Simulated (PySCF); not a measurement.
Species: C2H4N (charge -1, singlet). It need not be the lowest isomer of its formula. Whether it binds its extra electron was not tested at this geometry. SMILES: [CH-]1NC1
Coordinates optimised at B3LYP-D3(BJ)/def2-TZVP (unnamed code):
```xyz
7

C     -0.1586    -0.4484     0.8442
N     -0.0511     0.8764     0.0202
C     -0.0630    -0.4354    -0.6572
H      0.9216     1.1993    -0.0168
H     -0.9512    -0.6377    -1.2652
H      0.8622    -0.6880     1.2164
H      0.8551    -0.7056    -1.1973
```
Charge -1, spin multiplicity 1.

Dispersion corrections to the total energy (kcal/mol) from the dftd3 and dftd4 libraries through PySCF: D3(BJ) without and D4 with the three-body term, each with the damping fitted for the functional named.

```tsv
functional	D3(BJ)	D4
BHLYP	-2.71	…
r2SCAN	…	-0.60
LC-wPBE	-1.81	…
TPSSh	-2.33	-3.15
BP86	-3.07	-3.20
BLYP	-4.51	-6.06
HSE06	-1.18	-1.90
```

Problem. Fill in the missing entries.

Solution. 
- BHLYP, D4: -2.67
- r2SCAN, D3(BJ): -0.53
- LC-wPBE, D4: -2.82
